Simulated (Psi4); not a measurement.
**S2 (sulfur dimer) at UPBE0/cc-pV5Z (density fitting, sweep point 4)**

Aim: the vertical electron affinity of S2 (sulfur dimer) at UPBE0/cc-pV5Z (density fitting, sweep point 4), from 2 runs. 

The calculation is run with Psi4 1.11.

**1. The molecule**

S2 has 2 atoms, charge 0, and is taken as a triplet. As SMILES, `S=S`. Geometry: the measured bond length.

Bond lengths: S1–S2 1.889 Å.

**2. The energy at UPBE0/cc-pV5Z (density fitting, sweep point 4)**

Contents of calc.inp:

```
memory 1600 mb

molecule {
  0 3
  S      0.000000     0.000000     0.000000
  S      0.000000     0.000000     1.889200
  units angstrom
  symmetry c1
}

set globals {
  basis                cc-pV5Z
  reference            uks
  puream               true
  scf_type             df
  dft_radial_points    99
  dft_spherical_points 590
  maxiter              150
}

result, w = energy('pbe0', return_wfn=True)
print_variables()
```

Run with:

```
psi4 -i calc.inp -o calc.out -n 1
```

calc.out:

```text
[...]
  Running in c1 symmetry.
[...]
  Nuclear repulsion =   71.707265472962106
[...]
  Multiplicity = 3
[...]
  Nalpha       = 17
  Nbeta        = 15
[...]
    Number of basis functions: 190
[...]
   @DF-UKS iter   1:  -796.10455815130672   -1.99213e-01   2.39775e-03 ADIIS/DIIS
[...]
   @DF-UKS iter   7:  -796.14154105943999   -4.76706e-08   1.33426e-07 DIIS
[...]
   @S^2 Observed:                2.012229977E+00
[...]
    Orbital Energies [Eh]
    ---------------------
    Alpha Occupied:
       1A    -89.075384     2A    -89.075383     3A     -8.056600
       4A     -8.056383     5A     -5.992007     6A     -5.992007
       7A     -5.991943     8A     -5.991943     9A     -5.990335
      10A     -5.989470    11A     -0.865104    12A     -0.653809
      13A     -0.415979    14A     -0.397086    15A     -0.397086
      16A     -0.261246    17A     -0.261246
    Alpha Virtual:
      18A     -0.009578    19A      0.096790    20A      0.133607
      21A      0.133607    22A      0.143414    23A      0.144002
      24A      0.191222    25A      0.191222    26A      0.192054
[...]
  @DF-UKS Final Energy:  -796.14154105943999
   => Energetics <=
    Nuclear Repulsion Energy =             71.7072654729621064
    One-Electron Energy =               -1242.3257901480610599
    Two-Electron Energy =                 413.0496820470904140
    DFT Exchange-Correlation Energy =     -38.5726984314313697
    Empirical Dispersion Energy =           0.0000000000000000
    VV10 Nonlocal Energy =                  0.0000000000000000
    Total Energy =                       -796.1415410594399873
[...]
 Multipole Moments:
 ------------------------------------------------------------------------------------
     Multipole            Electronic (a.u.)      Nuclear  (a.u.)        Total (a.u.)
 ------------------------------------------------------------------------------------
 L = 1.  Multiply by 2.5417464519 to convert [e a0] to [Debye]
 Dipole X            :          0.0000000            0.0000000            0.0000000
 Dipole Y            :         -0.0000000            0.0000000           -0.0000000
 Dipole Z            :          0.0000000            0.0000000            0.0000000
 Magnitude           :                                                    0.0000000
[...]
```

Wall time 20 s (1 thread of Intel Xeon Platinum 8488C (Sapphire Rapids), shared host); peak memory 1.1 GiB.

**3. The doublet anion at the same level**

Contents of s2.dat:

```
memory 1600 mb

molecule molecule1 {
  -1 2
  S      0.000000     0.000000     0.000000
  S      0.000000     0.000000     1.889200
  units angstrom
  symmetry c1
}

set globals {
  reference uks
  puream true
  scf_type df
  dft_radial_points 99
  dft_spherical_points 590
  maxiter 150
}

E, wfn = energy("pbe0/cc-pV5Z", return_wfn=True)
```

Run with:

```
psi4 -n 1 s2.dat s2.out
```

s2.out:

```text
[...]
  Running in c1 symmetry.
[...]
  Nuclear repulsion =   71.707265472962106
[...]
  Multiplicity = 2
[...]
  Nalpha       = 17
  Nbeta        = 16
[...]
    Number of basis functions: 190
[...]
   @DF-UKS iter   1:  -796.06218509372798   -1.56840e-01   3.19626e-03 DIIS/ADIIS
[...]
   @DF-UKS iter   7:  -796.19134584482765   -2.49137e-07   3.07362e-07 DIIS
[...]
   @S^2 Observed:                7.564661603E-01
[...]
    Orbital Energies [Eh]
    ---------------------
    Alpha Occupied:
       1A    -88.790329     2A    -88.790329     3A     -7.774037
       4A     -7.773819     5A     -5.711744     6A     -5.711678
       7A     -5.709993     8A     -5.709115     9A     -5.701953
      10A     -5.701887    11A     -0.593340    12A     -0.375148
      13A     -0.152708    14A     -0.141914    15A     -0.117581
      16A     -0.005896    17A      0.022472
    Alpha Virtual:
      18A      0.205182    19A      0.306276    20A      0.321873
      21A      0.330687    22A      0.332222    23A      0.351407
      24A      0.371082    25A      0.380499    26A      0.438354
[...]
  @DF-UKS Final Energy:  -796.19134584482765
   => Energetics <=
    Nuclear Repulsion Energy =             71.7072654729621064
    One-Electron Energy =               -1251.0554485495458721
    Two-Electron Energy =                 421.9355973744584958
    DFT Exchange-Correlation Energy =     -38.7787601427024100
    Empirical Dispersion Energy =           0.0000000000000000
    VV10 Nonlocal Energy =                  0.0000000000000000
    Total Energy =                       -796.1913458448277652
[...]
 Multipole Moments:
 ------------------------------------------------------------------------------------
     Multipole            Electronic (a.u.)      Nuclear  (a.u.)        Total (a.u.)
 ------------------------------------------------------------------------------------
 L = 1.  Multiply by 2.5417464519 to convert [e a0] to [Debye]
 Dipole X            :          0.0000000            0.0000000            0.0000000
 Dipole Y            :          0.0000000            0.0000000            0.0000000
 Dipole Z            :          0.0000000            0.0000000            0.0000000
 Magnitude           :                                                    0.0000000
[...]
```

It took 19 s on 1 thread of Intel Xeon Platinum 8488C (Sapphire Rapids), shared host; peak memory 1.1 GiB.

**4. Summary of results**

At UPBE0/cc-pV5Z (density fitting, sweep point 4):

```
                                         quantity          value
                         triplet S2: total energy  -796.14154 Eh
                        triplet S2: dipole moment         0.00 D
   triplet S2: HOMO energy (highest over α and β)       -7.11 eV
    triplet S2: LUMO energy (lowest over α and β)       -3.57 eV
                                 triplet S2: ⟨S²⟩          2.012
                      doublet anion: total energy  -796.19135 Eh
doublet anion: HOMO energy (highest over α and β)        0.82 eV
 doublet anion: LUMO energy (lowest over α and β)        2.94 eV
                              doublet anion: ⟨S²⟩          0.756
vertical electron affinity (to the doublet anion)       1.355 eV
```

What this shows: At fixed nuclei the extra electron is bound by 1.36 eV (131 kJ/mol). The HOMO (doublet anion) lies at positive energy, 0.82 eV; only total energies tell whether the electron is bound.
